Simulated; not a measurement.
Geometry (Å), basis def2-TZVP:
```xyz
11

O     -0.21283    -0.86621    -0.08298
C     -0.30263     0.58384    -0.01566
C      1.08972    -1.31712    -0.11032
C     -1.72159     1.03038    -0.09153
H      0.33592     0.84691     0.91218
H      0.27514     0.98010    -0.87780
H      1.07490    -2.41155    -0.11550
H      1.63493    -0.96553    -1.00786
H      1.66494    -0.97397     0.77227
H     -2.17349     0.95912     0.93234
H     -1.69091     2.12976    -0.31282
```

Output of a run of the program:

```
WARN dft: RAYON_NUM_THREADS=4 ignored (pool sized by the plan → 4); use --threads N
Functional definition: B3LYP
integrals: 0.06 GiB planned
999 factors; their error is unknown
mean field: 0.68 GiB planned
mean field evaluation 1: about -5265.8435 eV, gradient 5.0e1 eV
mean field evaluation 2: about -5231.1204 eV, gradient 8.9e1 eV
mean field evaluation 4: about -5271.8262 eV, gradient 1.1e1 eV
mean field evaluation 8: about -5272.1990 eV, gradient 1.2e-1 eV
mean field evaluation 16: about -5272.1849 eV, gradient 6.6e-3 eV
mean field -5272.18489516 eV, -193.7492212820 hartree, gradient 3.9e-5 eV, S^2 0.000000; 0 other end points of the search recorded, 0 dependent functions left out
the calculation of the forces begins
reference -5272.18515125 eV, -193.7492306930 hartree; 17, 17 occupied and 149, 149 virtual orbitals, 999 factors
relax step   1: F+E_penalty+E_count = -5272.45831476 eV  Δ(F+E_penalty+E_count) = +0.000e0 eV  max|allowed force component| = 7.452e-1 eV/Å  Δτ_max = 0.0000 Å  (31 SCF iters, accepted)
these checks for a lower state are left out or cut short: starts, cluster_reference, orbital_swaps, neighbouring_geometries, increment
integrals: 0.06 GiB planned
999 factors; their error is unknown
mean field: 0.68 GiB planned
mean field -5272.23825695 eV, -193.7511822913 hartree, gradient 1.4e-5 eV, S^2 0.000000; 0 other end points of the search recorded, 0 dependent functions left out
the calculation of the forces begins
reference -5272.23851404 eV, -193.7511917394 hartree; 17, 17 occupied and 149, 149 virtual orbitals, 999 factors
relax step   2: F+E_penalty+E_count = -5272.51020432 eV  Δ(F+E_penalty+E_count) = -5.189e-2 eV  max|allowed force component| = 6.095e-1 eV/Å  Δτ_max = 0.0772 Å  (31 SCF iters, accepted)
these checks for a lower state are left out or cut short: starts, cluster_reference, orbital_swaps, neighbouring_geometries, increment
integrals: 0.06 GiB planned
999 factors; their error is unknown
mean field: 0.68 GiB planned
mean field evaluation 32: about -5272.3071 eV, gradient 6.8e-3 eV
mean field -5272.30706264 eV, -193.7537108541 hartree, gradient 1.4e-5 eV, S^2 0.000000; 0 other end points of the search recorded, 0 dependent functions left out
the calculation of the forces begins
reference -5272.30732244 eV, -193.7537204016 hartree; 17, 17 occupied and 149, 149 virtual orbitals, 999 factors
relax step   3: F+E_penalty+E_count = -5272.57752242 eV  Δ(F+E_penalty+E_count) = -6.732e-2 eV  max|allowed force component| = 6.391e-1 eV/Å  Δτ_max = 0.1949 Å  (31 SCF iters, accepted)
these checks for a lower state are left out or cut short: starts, cluster_reference, orbital_swaps, neighbouring_geometries, increment
integrals: 0.06 GiB planned
999 factors; their error is unknown
mean field: 0.68 GiB planned
mean field -5272.39886520 eV, -193.7570845358 hartree, gradient 1.3e-5 eV, S^2 0.000000; 0 other end points of the search recorded, 0 dependent functions left out
the calculation of the forces begins
reference -5272.39912480 eV, -193.7570940758 hartree; 17, 17 occupied and 149, 149 virtual orbitals, 999 factors
relax step   4: F+E_penalty+E_count = -5272.66767518 eV  Δ(F+E_penalty+E_count) = -9.015e-2 eV  max|allowed force component| = 5.037e-1 eV/Å  Δτ_max = 0.2000 Å  (37 SCF iters, accepted)
these checks for a lower state are left out or cut short: starts, cluster_reference, orbital_swaps, neighbouring_geometries, increment
integrals: 0.06 GiB planned
999 factors; their error is unknown
mean field: 0.68 GiB planned
mean field -5272.41647203 eV, -193.7577315747 hartree, gradient 1.4e-5 eV, S^2 0.000000; 0 other end points of the search recorded, 0 dependent functions left out
the calculation of the forces begins
reference -5272.41673525 eV, -193.7577412482 hartree; 17, 17 occupied and 149, 149 virtual orbitals, 999 factors
relax step   5: F+E_penalty+E_count = -5272.68338059 eV  Δ(F+E_penalty+E_count) = -1.571e-2 eV  max|allowed force component| = 1.771e0 eV/Å  Δτ_max = 0.1941 Å  (38 SCF iters, accepted)
these checks for a lower state are left out or cut short: starts, cluster_reference, orbital_swaps, neighbouring_geometries, increment
integrals: 0.06 GiB planned
999 factors; their error is unknown
[...]
the calculation of the forces begins
reference -5273.28798029 eV, -193.7897589125 hartree; 17, 17 occupied and 149, 149 virtual orbitals, 999 factors
relax step  27: F+E_penalty+E_count = -5273.52705143 eV  Δ(F+E_penalty+E_count) = -2.921e-3 eV  max|allowed force component| = 5.785e-2 eV/Å  Δτ_max = 0.0611 Å  (31 SCF iters, accepted)
these checks for a lower state are left out or cut short: starts, cluster_reference, orbital_swaps, neighbouring_geometries, increment
integrals: 0.06 GiB planned
999 factors; their error is unknown
mean field: 0.62 GiB planned
mean field -5273.28900922 eV, -193.7897967250 hartree, gradient 8.8e-6 eV, S^2 0.000000; 0 other end points of the search recorded, 0 dependent functions left out
the calculation of the forces begins
reference -5273.28929252 eV, -193.7898071364 hartree; 17, 17 occupied and 149, 149 virtual orbitals, 999 factors
relax step  28: F+E_penalty+E_count = -5273.52841049 eV  Δ(F+E_penalty+E_count) = -1.359e-3 eV  max|allowed force component| = 4.199e-2 eV/Å  Δτ_max = 0.0370 Å  (32 SCF iters, accepted)
these checks for a lower state are left out or cut short: starts, cluster_reference, orbital_swaps, neighbouring_geometries, increment
integrals: 0.06 GiB planned
999 factors; their error is unknown
mean field: 0.62 GiB planned
mean field evaluation 224: about -5273.2899 eV, gradient 2.6e-4 eV
mean field -5273.28994408 eV, -193.7898310805 hartree, gradient 9.5e-6 eV, S^2 0.000000; 0 other end points of the search recorded, 0 dependent functions left out
the calculation of the forces begins
reference -5273.29022675 eV, -193.7898414686 hartree; 17, 17 occupied and 149, 149 virtual orbitals, 999 factors
relax step  29: F+E_penalty+E_count = -5273.52903077 eV  Δ(F+E_penalty+E_count) = -6.203e-4 eV  max|allowed force component| = 3.539e-2 eV/Å  Δτ_max = 0.0400 Å  (31 SCF iters, accepted)
these checks for a lower state are left out or cut short: starts, cluster_reference, orbital_swaps, neighbouring_geometries, increment
integrals: 0.06 GiB planned
999 factors; their error is unknown
mean field: 0.62 GiB planned
mean field -5273.29026623 eV, -193.7898429196 hartree, gradient 8.8e-6 eV, S^2 0.000000; 0 other end points of the search recorded, 0 dependent functions left out
the calculation of the forces begins
reference -5273.29054793 eV, -193.7898532719 hartree; 17, 17 occupied and 149, 149 virtual orbitals, 999 factors
relax step  30: F+E_penalty+E_count = -5273.52923454 eV  Δ(F+E_penalty+E_count) = -2.038e-4 eV  max|allowed force component| = 3.164e-2 eV/Å  Δτ_max = 0.0320 Å  (32 SCF iters, accepted)
these checks for a lower state are left out or cut short: starts, cluster_reference, orbital_swaps, neighbouring_geometries, increment
integrals: 0.06 GiB planned
999 factors; their error is unknown
mean field: 0.62 GiB planned
mean field -5273.29030909 eV, -193.7898444945 hartree, gradient 8.6e-6 eV, S^2 0.000000; 0 other end points of the search recorded, 0 dependent functions left out
the calculation of the forces begins
reference -5273.29059003 eV, -193.7898548188 hartree; 17, 17 occupied and 149, 149 virtual orbitals, 999 factors
relax step  31: F+E_penalty+E_count = -5273.52931659 eV  Δ(F+E_penalty+E_count) = -8.205e-5 eV  max|allowed force component| = 2.449e-2 eV/Å  Δτ_max = 0.0230 Å  (32 SCF iters, accepted)
these checks for a lower state are left out or cut short: starts, cluster_reference, orbital_swaps, neighbouring_geometries, increment
integrals: 0.06 GiB planned
999 factors; their error is unknown
mean field: 0.62 GiB planned
mean field -5273.29030019 eV, -193.7898441673 hartree, gradient 8.7e-6 eV, S^2 0.000000; 0 other end points of the search recorded, 0 dependent functions left out
the calculation of the forces begins
reference -5273.29058047 eV, -193.7898544675 hartree; 17, 17 occupied and 149, 149 virtual orbitals, 999 factors
relax step  32: F+E_penalty+E_count = -5273.52942667 eV  Δ(F+E_penalty+E_count) = -1.101e-4 eV  max|allowed force component| = 2.224e-2 eV/Å  Δτ_max = 0.0211 Å  (32 SCF iters, accepted)
these checks for a lower state are left out or cut short: starts, cluster_reference, orbital_swaps, neighbouring_geometries, increment
integrals: 0.06 GiB planned
999 factors; their error is unknown
mean field: 0.62 GiB planned
mean field -5273.29008378 eV, -193.7898362146 hartree, gradient 8.4e-6 eV, S^2 0.000000; 0 other end points of the search recorded, 0 dependent functions left out
the calculation of the forces begins
reference -5273.29036324 eV, -193.7898464844 hartree; 17, 17 occupied and 149, 149 virtual orbitals, 999 factors
relax step  33: F+E_penalty+E_count = -5273.52950127 eV  Δ(F+E_penalty+E_count) = -7.460e-5 eV  max|allowed force component| = 3.181e-2 eV/Å  Δτ_max = 0.0313 Å  (33 SCF iters, accepted)
these checks for a lower state are left out or cut short: starts, cluster_reference, orbital_swaps, neighbouring_geometries, increment
integrals: 0.06 GiB planned
999 factors; their error is unknown
mean field: 0.62 GiB planned
mean field evaluation 256: about -5273.3024 eV, gradient 8.0e-1 eV
mean field -5273.29002936 eV, -193.7898342145 hartree, gradient 8.0e-6 eV, S^2 0.000000; 0 other end points of the search recorded, 0 dependent functions left out
the calculation of the forces begins
reference -5273.29030839 eV, -193.7898444689 hartree; 17, 17 occupied and 149, 149 virtual orbitals, 999 factors
relax step  34: F+E_penalty+E_count = -5273.52954677 eV  Δ(F+E_penalty+E_count) = -4.550e-5 eV  max|allowed force component| = 2.338e-2 eV/Å  Δτ_max = 0.0124 Å  (34 SCF iters, accepted)
these checks for a lower state are left out or cut short: starts, cluster_reference, orbital_swaps, neighbouring_geometries, increment
integrals: 0.06 GiB planned
999 factors; their error is unknown
mean field: 0.62 GiB planned
mean field -5273.29008058 eV, -193.7898360970 hartree, gradient 7.9e-6 eV, S^2 0.000000; 0 other end points of the search recorded, 0 dependent functions left out
the calculation of the forces begins
reference -5273.29035965 eV, -193.7898463527 hartree; 17, 17 occupied and 149, 149 virtual orbitals, 999 factors
relax step  35: F+E_penalty+E_count = -5273.52955719 eV  Δ(F+E_penalty+E_count) = -1.042e-5 eV  max|allowed force component| = 1.478e-2 eV/Å  Δτ_max = 0.0014 Å  (34 SCF iters, accepted)
these checks for a lower state are left out or cut short: starts, cluster_reference, orbital_swaps, neighbouring_geometries, increment
integrals: 0.06 GiB planned
999 factors; their error is unknown
mean field: 0.62 GiB planned
mean field -5273.29003291 eV, -193.7898343451 hartree, gradient 7.9e-6 eV, S^2 0.000000; 0 other end points of the search recorded, 0 dependent functions left out
the calculation of the forces begins
reference -5273.29031197 eV, -193.7898446004 hartree; 17, 17 occupied and 149, 149 virtual orbitals, 999 factors
relax step  36: F+E_penalty+E_count = -5273.52955717 eV  Δ(F+E_penalty+E_count) = +1.409e-8 eV  max|allowed force component| = 1.107e-2 eV/Å  Δτ_max = 0.0008 Å  (34 SCF iters, rejected (line search))
these checks for a lower state are left out or cut short: starts, cluster_reference, orbital_swaps, neighbouring_geometries, increment
integrals: 0.06 GiB planned
999 factors; their error is unknown
mean field: 0.62 GiB planned
mean field -5273.29008047 eV, -193.7898360929 hartree, gradient 7.9e-6 eV, S^2 0.000000; 0 other end points of the search recorded, 0 dependent functions left out
the calculation of the forces begins
reference -5273.29035957 eV, -193.7898463498 hartree; 17, 17 occupied and 149, 149 virtual orbitals, 999 factors
relax step  37: F+E_penalty+E_count = -5273.52956049 eV  Δ(F+E_penalty+E_count) = -3.307e-6 eV  max|allowed force component| = 3.279e-3 eV/Å  Δτ_max = 0.0004 Å  (34 SCF iters, accepted)
these checks for a lower state are left out or cut short: starts, cluster_reference, orbital_swaps, neighbouring_geometries, increment
integrals: 0.06 GiB planned
999 factors; their error is unknown
mean field: 0.62 GiB planned
mean field evaluation 288: about -5273.2901 eV, gradient 5.3e-3 eV
mean field -5273.29008559 eV, -193.7898362809 hartree, gradient 7.9e-6 eV, S^2 0.000000; 0 other end points of the search recorded, 0 dependent functions left out
the calculation of the forces begins
reference -5273.29036468 eV, -193.7898465374 hartree; 17, 17 occupied and 149, 149 virtual orbitals, 999 factors
relax step  38: F+E_penalty+E_count = -5273.52956121 eV  Δ(F+E_penalty+E_count) = -7.146e-7 eV  max|allowed force component| = 6.419e-4 eV/Å  Δτ_max = 0.0010 Å  (35 SCF iters, accepted)
integrals: 0.06 GiB planned
999 factors; their error is unknown
mean field: 0.62 GiB planned
mean field -5273.29008559 eV, -193.7898362809 hartree, gradient 7.9e-6 eV, S^2 0.000000; 1 other end points of the search recorded, 0 dependent functions left out
the calculation of the forces begins
reference -5273.29036468 eV, -193.7898465374 hartree; 17, 17 occupied and 149, 149 virtual orbitals, 999 factors
Total energy: -5273.52984030 eV, -193.7986471041 hartree
Atom 0 at     0.028845    -1.738702    -0.429583 Å, force    -0.000434    -0.000333     0.000222 eV/Å
Atom 1 at    -0.772987     0.906116     0.579877 Å, force    -0.000519     0.000012     0.000519 eV/Å
Atom 2 at     1.356425    -1.627742    -0.319077 Å, force    -0.000147     0.000021    -0.000209 eV/Å
Atom 3 at    -1.527486     1.796995    -0.056524 Å, force     0.000075    -0.000008     0.000085 eV/Å
Atom 4 at    -0.422674     1.135312     1.585225 Å, force    -0.000184    -0.000050    -0.000154 eV/Å
Atom 5 at    -0.503396    -0.087787     0.153253 Å, force     0.000642     0.000138    -0.000245 eV/Å
Atom 6 at     1.937509    -1.685650    -1.289653 Å, force     0.000301    -0.000014     0.000026 eV/Å
Atom 7 at     1.721832    -0.649985     0.131172 Å, force     0.000132     0.000182    -0.000022 eV/Å
Atom 8 at     1.861895    -2.407148     0.329469 Å, force     0.000028    -0.000035    -0.000098 eV/Å
Atom 9 at    -1.811757     2.753166     0.378394 Å, force     0.000117     0.000169    -0.000149 eV/Å
Atom 10 at    -1.894107     1.601157    -1.060243 Å, force    -0.000011    -0.000080     0.000025 eV/Å
Dipole moment:    -0.250601     0.985117     0.263069 e Å
```

Problem. Write an input that produces this run.

Solution. This is not unique; one that fits is 
Input:
```yaml
crystal:
  periodic: [false, false, false]
  atoms:
    - {symbol: O, position_ang: [-0.21282900, -0.86620742, -0.08298240]}
    - {symbol: C, position_ang: [-0.30263293, 0.58383823, -0.01565855]}
    - {symbol: C, position_ang: [1.08971906, -1.31711828, -0.11032226]}
    - {symbol: C, position_ang: [-1.72159270, 1.03038256, -0.09152788]}
    - {symbol: H, position_ang: [0.33591949, 0.84690751, 0.91217973]}
    - {symbol: H, position_ang: [0.27513675, 0.98009973, -0.87779642]}
    - {symbol: H, position_ang: [1.07490375, -2.41154513, -0.11550416]}
    - {symbol: H, position_ang: [1.63492698, -0.96553085, -1.00786361]}
    - {symbol: H, position_ang: [1.66493973, -0.97397280, 0.77226975]}
    - {symbol: H, position_ang: [-2.17348631, 0.95912170, 0.93233966]}
    - {symbol: H, position_ang: [-1.69090546, 2.12975663, -0.31282187]}
basis:
  gaussian:
    orbitals: def2-TZVP
hamiltonian:
  xc: b3lyp
  dispersion: d3bj
total_charge: -1
relax: {f_tol: 0.002, max_steps: 150}
```
